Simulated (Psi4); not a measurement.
# CH5Si (SMILES C[SiH2]): UMP2/def2-QZVPD (density fitting, density fitting for correlation, sweep point 6)

Aim: the vertical ionisation energy of CH5Si at UMP2/def2-QZVPD (density fitting, density fitting for correlation, sweep point 6), from 2 runs. The job is set up through a Python script.

Program for the calculation: Psi4 1.11.

**1. The molecule**

CH5Si: 7 atoms, total charge 0, spin state doublet. As SMILES, `C[SiH2]`. The coordinates come from a PBE0-D4/def2-TZVP relaxation.

Bond lengths: C1–Si2 1.875 Å, C1–H3 1.094 Å, C1–H4 1.092 Å, C1–H5 1.092 Å, Si2–H6 1.491 Å, Si2–H7 1.490 Å. Angles: C1–Si2–H6 111.8°, C1–Si2–H7 111.8°, Si2–C1–H3 110.5°, Si2–C1–H4 110.8°, Si2–C1–H5 110.8°, H6–Si2–H7 109.5°, H3–C1–H4 108.1°, H3–C1–H5 108.2°, H4–C1–H5 108.3°.

**2. The energy at UMP2/def2-QZVPD (density fitting, density fitting for correlation, sweep point 6)**

The input, run.py:

```python
import psi4

psi4.set_memory('1600 MB')
psi4.set_num_threads(1)
psi4.core.set_output_file('output.dat', False)

molecule = psi4.geometry("""
0 2
C     -0.23168042    -1.51782802     0.17990193
Si     0.33296974     1.95548859     0.59337400
H     -0.38701591    -1.99347209    -1.82660927
H      1.32129651    -2.61405815     0.98171272
H     -1.97873223    -2.09324963     1.11399355
H     -1.79807441     3.48919032    -0.42651119
H      2.74123672     2.77411795    -0.61605072
units au
symmetry c1
""")

options = {'basis': 'def2-QZVPD', 'reference': 'uhf', 'puream': True, 'scf_type': 'df', 'num_frozen_docc': 6, 'maxiter': 150}
psi4.set_options(options)

e = psi4.energy('mp2', molecule=molecule)
print(f'mp2 energy: {e:.10f} Eh')
```

On the command line:

```bash
$ python run.py
```

output.dat:

```text
=> Loading Basis Set <=

    Name: DEF2-QZVPD
    Role: ORBITAL
    Keyword: BASIS

         ---------------------------------------------------------
                                   SCF
                              UHF Reference
                        1 Threads,   1525 MiB Core
         ---------------------------------------------------------

  ==> Geometry <==

    Molecular point group: c1
    Full point group: C1

    Geometry (in Bohr), charge = 0, multiplicity = 2:

       Center              X                  Y                   Z               Mass
    ------------   -----------------  -----------------  -----------------  -----------------
         C           -0.374589954704    -2.318736322577    -0.219513078434    12.000000000000
         SI           0.190060205296     1.154580287423     0.193958991566    27.976926534650
         H           -0.529925444704    -2.794380392577    -2.226024278434     1.007825032230
         H            1.178386975296    -3.414966452577     0.582297711566     1.007825032230
         H           -2.121641764704    -2.894157932577     0.714578541566     1.007825032230
         H           -1.940983944704     2.688282017423    -0.825926198434     1.007825032230
         H            2.598327185296     1.973209647423    -1.015465728434     1.007825032230

[... 86 lines left out ...]
   @DF-UHF iter SAD:  -329.02302028900982   -3.29023e+02   0.00000e+00
[... 2 lines left out ...]
   @DF-UHF iter   3:  -329.70746018312167   -1.73751e-02   1.23528e-04 DIIS/ADIIS
[... 2 lines left out ...]
   @DF-UHF iter   6:  -329.70996525096433   -3.39129e-05   3.84186e-06 DIIS
[... 2 lines left out ...]
   @DF-UHF iter   9:  -329.70996939704912   -4.49654e-08   1.41242e-07 DIIS
[... 2 lines left out ...]
   @DF-UHF iter  12:  -329.70996940189036   -1.24942e-10   7.87430e-09 DIIS
[... 5 lines left out ...]
   @S^2 Expected:                7.500000000E-01
[... 2 lines left out ...]
   @S   Observed:                5.000000000E-01
[... 47 lines left out ...]
    Nuclear Repulsion Energy =             55.6830771695440774
[... 2 lines left out ...]
    Total Energy =                       -329.7099694018903620
[... 25 lines left out ...]
 Dipole Z            :          1.3154116           -1.3721925           -0.0567809
[... 16 lines left out ...]
	 --------------------------------------------------------
	                          DF-MP2
	      2nd-Order Density-Fitted Moller-Plesset Theory
	              UMP2 Wavefunction,   1 Threads

	 --------------------------------------------------------

	 --------------------------------------------------------
	                 NBF =   304, NAUX =   588
	 --------------------------------------------------------
	   CLASS    FOCC     OCC    AOCC    AVIR     VIR    FVIR
	   ALPHA       6      13       7     291     291       0
	    BETA       6      12       6     292     292       0
	 --------------------------------------------------------

	-----------------------------------------------------------
	 ==================> DF-MP2 Energies <====================
	-----------------------------------------------------------
	 Reference Energy          =    -329.7099694018903620 [Eh]
	 Singles Energy            =      -0.0000000000000000 [Eh]
	 Same-Spin Energy          =      -0.0564028208472215 [Eh]
	 Opposite-Spin Energy      =      -0.2542339364696318 [Eh]
	 Correlation Energy        =      -0.3106367573168533 [Eh]
	 Total Energy              =    -330.0206061592072047 [Eh]
	-----------------------------------------------------------
	 ================> DF-SCS-MP2 Energies <==================
	-----------------------------------------------------------
	 SCS Same-Spin Scale       =       0.3333333333333333 [-]
	 SCS Opposite-Spin Scale   =       1.2000000000000000 [-]
	 SCS Same-Spin Energy      =      -0.0188009402824071 [Eh]
	 SCS Opposite-Spin Energy  =      -0.3050807237635582 [Eh]
	 SCS Correlation Energy    =      -0.3238816640459653 [Eh]
	 SCS Total Energy          =    -330.0338510659363465 [Eh]
	-----------------------------------------------------------

	total time  =          1 seconds =       0.02 minutes
```

Standard output:

```text
mp2 energy: -330.0206061592 Eh
```

It took 5.1 s on 1 thread of AMD EPYC 9B45 (Zen 5), shared host; peak memory 0.67 GiB.

**3. The singlet cation**

The input, job.py:

```python
import psi4

psi4.set_memory('1600 MB')
psi4.set_num_threads(1)
psi4.core.set_output_file('psi4.out', False)

mol = psi4.geometry("""
1 1
C     -0.23168042    -1.51782802     0.17990193
Si     0.33296974     1.95548859     0.59337400
H     -0.38701591    -1.99347209    -1.82660927
H      1.32129651    -2.61405815     0.98171272
H     -1.97873223    -2.09324963     1.11399355
H     -1.79807441     3.48919032    -0.42651119
H      2.74123672     2.77411795    -0.61605072
units bohr
symmetry c1
""")

psi4.set_options(dict(puream=True, scf_type='df', num_frozen_docc=6))

e = psi4.energy("mp2/def2-QZVPD")
print('E =', round(e, 9))
```

On the command line:

```bash
$ python job.py
```

psi4.out:

```text
=> Loading Basis Set <=

    Name: DEF2-QZVPD
    Role: ORBITAL
    Keyword: BASIS

         ---------------------------------------------------------
                                   SCF
                              RHF Reference
                        1 Threads,   1525 MiB Core
         ---------------------------------------------------------

  ==> Geometry <==

    Molecular point group: c1
    Full point group: C1

    Geometry (in Bohr), charge = 1, multiplicity = 1:

       Center              X                  Y                   Z               Mass
    ------------   -----------------  -----------------  -----------------  -----------------
         C           -0.374589954704    -2.318736322577    -0.219513078434    12.000000000000
         SI           0.190060205296     1.154580287423     0.193958991566    27.976926534650
         H           -0.529925444704    -2.794380392577    -2.226024278434     1.007825032230
         H            1.178386975296    -3.414966452577     0.582297711566     1.007825032230
         H           -2.121641764704    -2.894157932577     0.714578541566     1.007825032230
         H           -1.940983944704     2.688282017423    -0.825926198434     1.007825032230
         H            2.598327185296     1.973209647423    -1.015465728434     1.007825032230

[... 86 lines left out ...]
   @DF-RHF iter SAD:  -329.02302028900982   -3.29023e+02   0.00000e+00
[... 2 lines left out ...]
   @DF-RHF iter   3:  -329.42052574567060   -1.46214e-02   1.15449e-04 DIIS/ADIIS
[... 2 lines left out ...]
   @DF-RHF iter   6:  -329.42216989697152   -1.95357e-05   2.82039e-06 DIIS
[... 2 lines left out ...]
   @DF-RHF iter   9:  -329.42217273479332   -1.72137e-08   6.43391e-08 DIIS
[... 2 lines left out ...]
  Energy and wave function converged.
[... 32 lines left out ...]
    Nuclear Repulsion Energy =             55.6830771695440774
[... 2 lines left out ...]
    Total Energy =                       -329.4221727358039971
[... 16 lines left out ...]
 Dipole Z            :          1.8422773           -1.3721925            0.4700847
[... 21 lines left out ...]
	 --------------------------------------------------------

   => Auxiliary Basis Set <=

  Basis Set: (DEF2-QZVPD AUX)
    Blend: DEF2-QZVPP-RI
    Number of shells: 154
    Number of basis functions: 588
    Number of Cartesian functions: 768
    Spherical Harmonics?: true
    Max angular momentum: 5

	 --------------------------------------------------------
	                 NBF =   304, NAUX =   588
	 --------------------------------------------------------
	   CLASS    FOCC     OCC    AOCC    AVIR     VIR    FVIR
	   PAIRS       6      12       6     292     292       0
	 --------------------------------------------------------

	-----------------------------------------------------------
	 ==================> DF-MP2 Energies <====================
	-----------------------------------------------------------
	 Reference Energy          =    -329.4221727358039402 [Eh]
	 Singles Energy            =      -0.0000000000000000 [Eh]
	 Same-Spin Energy          =      -0.0505417646672242 [Eh]
	 Opposite-Spin Energy      =      -0.2488181884767202 [Eh]
	 Correlation Energy        =      -0.2993599531439445 [Eh]
	 Total Energy              =    -329.7215326889478888 [Eh]
	-----------------------------------------------------------
	 ================> DF-SCS-MP2 Energies <==================
	-----------------------------------------------------------
	 SCS Same-Spin Scale       =       0.3333333333333333 [-]
	 SCS Opposite-Spin Scale   =       1.2000000000000000 [-]
	 SCS Same-Spin Energy      =      -0.0168472548890747 [Eh]
	 SCS Opposite-Spin Energy  =      -0.2985818261720643 [Eh]
	 SCS Correlation Energy    =      -0.3154290810611390 [Eh]
	 SCS Total Energy          =    -329.7376018168650944 [Eh]
	-----------------------------------------------------------

	total time  =          1 seconds =       0.02 minutes
```

The script printed:

```text
E = -329.721532689
```

It took 3.6 s on 1 thread of AMD EPYC 9B45 (Zen 5), shared host; peak memory 0.66 GiB.

**4. Results**

Level: UMP2/def2-QZVPD (density fitting, density fitting for correlation, sweep point 6), 6 core orbitals frozen.

| quantity | value |
| --- | --- |
| doublet CH5Si: total energy | -330.02061 Eh |
| doublet CH5Si: HOMO energy (Hartree–Fock orbitals) (highest over α and β) | -8.73 eV |
| doublet CH5Si: LUMO energy (Hartree–Fock orbitals) (lowest over α and β) | 1.18 eV |
| doublet CH5Si: correlation energy (6 core orbitals frozen) | -310.6 mEh |
| doublet CH5Si: ⟨S²⟩ | 0.754 |
| singlet cation: total energy | -329.72153 Eh |
| singlet cation: HOMO energy (Hartree–Fock orbitals) | -18.92 eV |
| singlet cation: LUMO energy (Hartree–Fock orbitals) | -6.94 eV |
| singlet cation: HOMO–LUMO gap (Hartree–Fock orbitals) | 11.98 eV |
| singlet cation: correlation energy (6 core orbitals frozen) | -299.4 mEh |
| vertical ionisation energy (to the singlet cation) | 8.138 eV |

In words: Removing an electron at fixed nuclei costs 8.14 eV (785 kJ/mol).
